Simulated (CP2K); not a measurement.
# PM6 run of SiH2SF (SMILES F[SiH]S)

Aim: the energy difference between two shapes of SiH2SF at PM6, from 2 runs. 

The results are computed with CP2K 2026.2.

4 further runs of the same task are left out: 4 set aside as unsound or not needed.

### Step 1. Starting point

The species is SiH2SF (5 atoms), meant as a doublet with charge 0. SMILES: `F[SiH]S`. The shape is that of a PBE0-D4/def2-TZVP optimisation. This is one conformer, not always the lowest.

Bond lengths: F1–Si2 1.603 Å, Si2–S3 2.122 Å, Si2–H4 1.489 Å, S3–H5 1.344 Å. Angles: F1–Si2–S3 112.5°, F1–Si2–H4 107.6°, S3–Si2–H4 105.3°, Si2–S3–H5 95.0°.

### Step 2. Energy and gradient at PM6

File mol.inp:

```
&FORCE_EVAL
   METHOD Quickstep
   &DFT
      MULTIPLICITY 2
      SPIN_POLARIZED T
      &QS
         METHOD PM6
         EPS_DEFAULT 1.0E-10
         &SE
            &COULOMB
               CUTOFF [angstrom] 50
               RC_RANGE [angstrom] 0
            &END COULOMB
            &EXCHANGE
               CUTOFF [angstrom] 50
               RC_RANGE [angstrom] 0
            &END EXCHANGE
         &END SE
      &END QS
      &POISSON
         PERIODIC NONE
         POISSON_SOLVER ANALYTIC
      &END POISSON
      &SCF
         SCF_GUESS ATOMIC
         EPS_SCF 1.0E-06
         MAX_SCF 80
         ADDED_MOS 8
         &DIAGONALIZATION
            ALGORITHM STANDARD
         &END DIAGONALIZATION
         &MIXING
            METHOD DIRECT_P_MIXING
            ALPHA 0.4
         &END MIXING
      &END SCF
      &PRINT
         &MOMENTS
            PERIODIC F
            REFERENCE COM
            MAX_MOMENT 1
         &END MOMENTS
         &MO ON
            ENERGIES T
            OCCUPATION_NUMBERS T
            NDIGITS 6
            &EACH
               QS_SCF 0
            &END EACH
            ADD_LAST NUMERIC
         &END MO
         &HIRSHFELD OFF
         &END HIRSHFELD
      &END PRINT
   &END DFT
   &SUBSYS
      &CELL
         ABC 14.6 15 14.2
         PERIODIC NONE
      &END CELL
      &COORD
         F     -1.242300    -0.527200     1.134200
         Si    -0.629400    -0.168000    -0.303300
         S      1.400700     0.438500    -0.191800
         H     -0.621800    -1.416500    -1.115500
         H      1.142700     1.599500     0.435000
      &END COORD
      &TOPOLOGY
         &CENTER_COORDINATES
         &END CENTER_COORDINATES
      &END TOPOLOGY
   &END SUBSYS
   &PRINT
      &FORCES ON
      &END FORCES
   &END PRINT
&END FORCE_EVAL
&GLOBAL
   PROJECT mol
   RUN_TYPE ENERGY_FORCE
   PRINT_LEVEL MEDIUM
&END GLOBAL
```

On the command line:

```bash
$ OMP_NUM_THREADS=1 cp2k.psmp -i mol.inp -o mol.out
```

What it wrote:

```text
CP2K| version string:                                       CP2K version 2026.2
[...]
 GLOBAL| Method name                                                        CP2K
[...]
 GLOBAL| Run type                                                   ENERGY_FORCE
[...]
                             - Atoms:                                          5
[...]
                             - Spherical basis functions:                     24
[...]
 Number of electrons:                                                         10
[...]
     1 P_Mix/Diag. 0.40E+00    0.0     0.43716083       -24.6072097866 -2.46E+01
[...]
    24 DIIS/Diag.  0.32E-06    0.0     0.00000097       -27.4333048463 -1.02E-11
  *** SCF run converged in    24 steps ***
  Core-core repulsion energy [eV]:                            653.59710501681241
  Core Hamiltonian energy [eV]:                             -1218.58755490383169
  Two-electron integral energy [eV]:                         -363.01547747994266
  Electronic energy [eV]:                                   -1400.09529364380319
  Total energy [eV]:                                         -746.49818862699078
  Atomic reference energy [eV]:                               743.74025880379872
  Heat of formation [kcal/mol]:                               -63.59937764370572
[...]
 SE_DIPOLE| Moment [Debye]          0.56615582      -0.76197487       1.15443768
 SE_DIPOLE| Derivative [a.u.]       0.00000000       0.00000000       0.00000000
 ENERGY| Total FORCE_EVAL ( QS ) energy [hartree]            -27.433304846317039
 FORCES| Atomic forces [hartree/bohr]
 FORCES|   Atom     x               y               z               |f|
 FORCES|      1 -5.32405059E-04  5.06504515E-03 -7.21996653E-03   8.83549966E-03
 FORCES|      2  6.28751205E-03 -1.74481615E-02  6.98666679E-03   1.98187957E-02
 FORCES|      3 -5.18708682E-03 -1.94022282E-03 -3.94765025E-03   6.80104968E-03
 FORCES|      4 -3.36770078E-03  6.88068008E-03  2.04874090E-04   7.66336351E-03
 FORCES|      5  2.79968061E-03  7.44265911E-03  3.97607590E-03   8.89047612E-03
 FORCES| Sum    -1.24900090E-16  7.63278329E-17  0.00000000E+00
 FORCES| Total atomic force                                       1.46376127E-16
[...]
```

Wall time 1.3 s (1 thread of Intel Xeon Platinum 8375C at 2.90GHz (Ice Lake), shared host); peak memory 0.19 GiB.

### Step 3. The distorted shape at the same level

mol.inp, as its differences from that of step 2:

```diff
@@ -1,6 +1,12 @@
+&GLOBAL
+   PROJECT_NAME mol
+   RUN_TYPE ENERGY_FORCE
+   PRINT_LEVEL MEDIUM
+&END GLOBAL
+
 &FORCE_EVAL
-   METHOD Quickstep
+   METHOD QUICKSTEP
    &DFT
       MULTIPLICITY 2
-      SPIN_POLARIZED T
+      LSD T
       &QS
@@ -36,2 +42,3 @@
       &END SCF
+      ! extra output
       &PRINT
@@ -55,5 +62,6 @@
    &END DFT
+   ! atoms, cell and kinds
    &SUBSYS
       &CELL
-         ABC 14.6 15 14.2
+         ABC 14.8 15.1 14.3
          PERIODIC NONE
@@ -61,7 +69,7 @@
       &COORD
-         F     -1.242300    -0.527200     1.134200
-         Si    -0.629400    -0.168000    -0.303300
-         S      1.400700     0.438500    -0.191800
-         H     -0.621800    -1.416500    -1.115500
-         H      1.142700     1.599500     0.435000
+         F     -1.274751    -0.630034     1.150544
+         Si    -0.698168    -0.057976    -0.247574
+         S      1.568737     0.447251    -0.308387
+         H     -0.612003    -1.406158    -1.139161
+         H      1.178319     1.714798     0.464379
       &END COORD
@@ -77,6 +85 @@
 &END FORCE_EVAL
-&GLOBAL
-   PROJECT mol
-   RUN_TYPE ENERGY_FORCE
-   PRINT_LEVEL MEDIUM
-&END GLOBAL
```

On the command line:

```bash
$ OMP_NUM_THREADS=1 cp2k.psmp mol.inp > mol.out
```

What it wrote:

```text
CP2K| version string:                                       CP2K version 2026.2
[...]
 GLOBAL| Method name                                                        CP2K
[...]
 GLOBAL| Run type                                                   ENERGY_FORCE
[...]
                             - Atoms:                                          5
[...]
                             - Spherical basis functions:                     24
[...]
 Number of electrons:                                                         10
[...]
     1 P_Mix/Diag. 0.40E+00    0.0     0.45280384       -24.7488283303 -2.47E+01
[...]
    23 DIIS/Diag.  0.18E-06    0.0     0.00000061       -27.4003365483 -4.34E-12
  *** SCF run converged in    23 steps ***
  Core-core repulsion energy [eV]:                            625.42348480755481
  Core Hamiltonian energy [eV]:                             -1216.36411033621243
  Two-electron integral energy [eV]:                         -309.32090017322815
  Electronic energy [eV]:                                   -1371.02456042282665
  Total energy [eV]:                                         -745.60107561527172
  Atomic reference energy [eV]:                               743.74025880379872
  Heat of formation [kcal/mol]:                               -42.91145848724168
[...]
 SE_DIPOLE| Moment [Debye]          1.68203614      -1.27868253       1.05020708
 SE_DIPOLE| Derivative [a.u.]       0.00000000       0.00000000       0.00000000
 ENERGY| Total FORCE_EVAL ( QS ) energy [hartree]            -27.400336548324859
 FORCES| Atomic forces [hartree/bohr]
 FORCES|   Atom     x               y               z               |f|
 FORCES|      1  8.67656874E-04  9.96006788E-03 -6.46907556E-03   1.19081787E-02
 FORCES|      2  4.95433649E-02 -4.40870494E-02 -1.42506621E-02   6.78328409E-02
 FORCES|      3 -6.33666169E-02  4.98190336E-02  3.56869360E-02   8.81522640E-02
 FORCES|      4 -8.98270397E-03  3.30975058E-02  1.55550750E-02   3.76575918E-02
 FORCES|      5  2.19382991E-02 -4.87895579E-02 -3.05222733E-02   6.15899269E-02
 FORCES| Sum    -4.23272528E-16  0.00000000E+00 -9.71445147E-17
 FORCES| Total atomic force                                       4.34277204E-16
[...]
```

It took 1.3 s on 1 thread of Intel Xeon Platinum 8375C at 2.90GHz (Ice Lake), shared host; peak memory 0.18 GiB.

### Step 4. Outcome

Level: PM6.

```
                                                  quantity           value
                                 first shape: total energy    -27.43330 Eh
                                first shape: dipole moment          1.49 D
           first shape: HOMO energy (highest over α and β)        -7.48 eV
            first shape: LUMO energy (lowest over α and β)        -1.56 eV
    first shape: heat of formation at this unrelaxed shape  -63.6 kcal/mol
                     first shape: largest force on an atom      1.019 eV/Å
                             distorted shape: total energy    -27.40034 Eh
                            distorted shape: dipole moment          2.36 D
       distorted shape: HOMO energy (highest over α and β)        -7.99 eV
        distorted shape: LUMO energy (lowest over α and β)        -2.21 eV
distorted shape: heat of formation at this unrelaxed shape  -42.9 kcal/mol
                 distorted shape: largest force on an atom      4.533 eV/Å
                    energy change with the atoms displaced        0.897 eV
```

In words: With the atoms displaced the energy rises by 0.90 eV (20.7 kcal/mol). The first shape isn't relaxed at this level, so the change isn't measured from a minimum. The largest force (first shape) is 1.02 eV/Å: the shape isn't a stationary point for this species at this level.
